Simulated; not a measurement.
Input:

```yaml
crystal:
  periodic: [false, false, false]
  atoms:
    - { symbol: F, position_ang: [-1.3976, -0.0754, 0.9355] }
    - { symbol: Si, position_ang: [-0.7466, -0.164, -0.5129] }
    - { symbol: S, position_ang: [0.9821, 1.0678, -0.4902] }
    - { symbol: H, position_ang: [-0.2277, -1.5566, -0.6851] }
    - { symbol: H, position_ang: [1.4396, 0.6545, 0.7113] }
magnetization:
  spin_polarized: true
  initial_magnetization: 1
basis:
  gaussian: { orbitals: "6-31G*" }
hamiltonian:
  xc: lda
relax:
  f_tol: 0.015
  max_steps: 40
```

Launched with:

```bash
$ dft run input.yaml --threads 1 --pin off --max-ram 2048MiB --backend cpu --events-out ev --progress --plain --runs-dir out
```

Hardware: 1 thread of Intel(R) Xeon(R) Platinum 8375C CPU @ 2.90GHz (Ice Lake) (shared host).

Q: Roughly how long does this run take, and how much memory?

A: 29 s, with a peak of 0.15 GiB, for 28 ionic steps.
